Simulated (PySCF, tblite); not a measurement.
## A complex of formic acid and phosphine

A gas-phase complex of formic acid and phosphine; neutral, singlet. The structure comes from a short search (6 tight-binding starts) and was relaxed by PBE0-D3(BJ)/def2-TZVPD; another way of binding may lie lower. No frequency run checks that it is a minimum.

```csv
part,name,SMILES,atoms,charge,multiplicity
1,formic acid,O=CO,1–5,0,1
2,phosphine,P,6–9,0,1
```

```xyz
9

O     0.805   -0.028   -0.175
C    -0.499    0.045    0.053
O    -1.185    1.013   -0.123
H     1.103    0.847   -0.509
H    -0.875   -0.916    0.432
P     1.043    3.132   -1.194
H     1.851    4.193   -1.674
H     0.017    3.301   -2.152
H     0.405    3.895   -0.189
```
Atom numbers follow the order of the file, from 1.

```tsv
contact	kind (by geometry)	distance (Å)	angle (°)
H4···P6	hydrogen bond	2.387	160
```

Interaction energies are complex less parts, with the parts frozen as they stand in it; counterpoise-corrected, in kcal/mol (PySCF). The CCSD(T) estimate is Hartree-Fock/aug-cc-pVQZ, plus the MP2 correlation part extrapolated as X⁻³ from aug-cc-pVTZ and aug-cc-pVQZ, plus CCSD(T) less MP2 in aug-cc-pVDZ; noble-gas cores are frozen. It isn't the exact limit.

```tsv
level	interaction	superposition error removed
Hartree-Fock/aug-cc-pVQZ	-1.75	-
wB97M-D3(BJ)/def2-TZVPD	-4.59	-0.11
PBE0-D3(BJ)/def2-TZVPD	-5.59	-0.08
MP2/aug-cc-pVQZ	-4.91	-0.30
```

Task: What does CCSD(T) at its estimated basis limit give, and which of these levels comes nearest?

Result: -4.69 kcal/mol. wB97M-D3(BJ)/def2-TZVPD is nearest, off by +0.10; the errors are Hartree-Fock/aug-cc-pVQZ +2.94, wB97M-D3(BJ)/def2-TZVPD +0.10, PBE0-D3(BJ)/def2-TZVPD -0.90, MP2/aug-cc-pVQZ -0.22.

Task: What holds them together? Decompose the wB97M-D3(BJ)/def2-TZVPD energy: frozen parts, their antisymmetrised product, then relaxation.

Result: electrostatic -8.5, Pauli repulsion +10.4, orbital relaxation -5.2, dispersion correction -1.4 kcal/mol, which sum to the value before the counterpoise correction; the Pauli term holds the exchange-correlation of the frozen density too. Of the attraction, 56 % is electrostatic, 34 % is orbital relaxation, 10 % is dispersion correction.

The parts were also relaxed and run alone, at the levels used for the complex: shieldings by PBE0/pcSseg-2; core levels by delta-SCF with SCAN, pcX-2 on the ionised atom and pcseg-1 elsewhere, spin-free X2C (2p3/2 is the spin-free 2p value less a third of a first-order spin-orbit splitting).

Task: How do these values change when the complex forms?

Result: 
```csv
property,alone,in the complex,change
O1–H4 bond (Å),0.969,0.983,+0.013
shielding of H4 (ppm),25.38,21.74,-3.64
shielding of P6 (ppm),580.8,557.8,-23.0
shielding of O1 (ppm),117.3,99.8,-17.5
O1 1s core level (eV),540.75,539.80,-0.95
P6 2p3/2 core level (eV),137.07,137.22,+0.15
```

Run times (inputs of 9 atoms), on one thread of Arm Neoverse V2, for example: PBE0/pcSseg-2 NMR shielding in PySCF, 22 s. The hosts were shared with other jobs.
